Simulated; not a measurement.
in.yaml

```yaml
crystal:
  periodic: [false, false, false]
  atoms:
    - {symbol: P, position_ang: [0.000000, 0.000000, -1.806767]}
    - {symbol: Be, position_ang: [0.000000, 0.000000, 0.234533]}
    - {symbol: H, position_ang: [0.000000, 0.000000, 1.572233]}
basis:
  gaussian: {orbitals: 6-31G}
correlation: {method: sc_nevpt2, electrons: valence, active_space: {window: {electrons: 2, orbitals: 2}, places: [1, 2]}}
```

```sh
$ dft run in.yaml --threads 1 --pin off --events-out ev --progress --plain --max-ram 2393MiB
```

Task: One thing in this input was set wrong on purpose, beside settings that are merely unusual. What is the gravest fault, and what does the program do?

Result: Two definitions of the active space. How the run ends: refused.
```
Error: invalid value for `correlation.active_space`: name one of window, places and ras
```

Cost: the run behind this (3 atoms in its input) lasted 0.03 s of wall time on one thread of Arm Neoverse V1. The host was shared with other jobs. The program was a development build.
